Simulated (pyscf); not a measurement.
Single points on ωB97X-D3(BJ)/def2-SVP structures (PySCF, gas phase). MP2 and CC: frozen core, UHF for open shells. ΔMP2 is the change of the MP2 total energy from the triple- to the quadruple-zeta basis.

SMILES: [O]=[Al][O][SiH3]
```xyz
7

O     -1.9211     1.7296     0.9016
Al    -1.2890     0.4250     0.2305
O     -0.6298    -0.9346    -0.4712
Si     0.0287    -2.2854    -1.1762
H      0.4382    -3.2457    -0.1149
H     -0.9840    -2.9220    -2.0625
H      1.2186    -1.8915    -1.9797
```
Charge 0, spin multiplicity 1.

**Question.** What is the homolytic dissociation enthalpy (298 K, CCSD(T)/def2-TZVPP + ΔMP2(QZVPP)) of the O–Si bond of O=Al–O–SiH₃, to •O–Al=O + SiH₃•?

**Answer.** O–Si to •O–Al=O + SiH₃•: 5.96 eV. The radicals are drawn with the spin at the cut bond; how far it spreads was not checked. The CCSD(T) − MP2 part came from the unnamed code, without density fitting, on the same reference. •O–Al=O was run as a linear radical with two unequal Al–O bonds; the symmetric OAlO structure was not compared, and a lower state there would lower this value. Its term symbol was not checked; spin-orbit terms are left out.
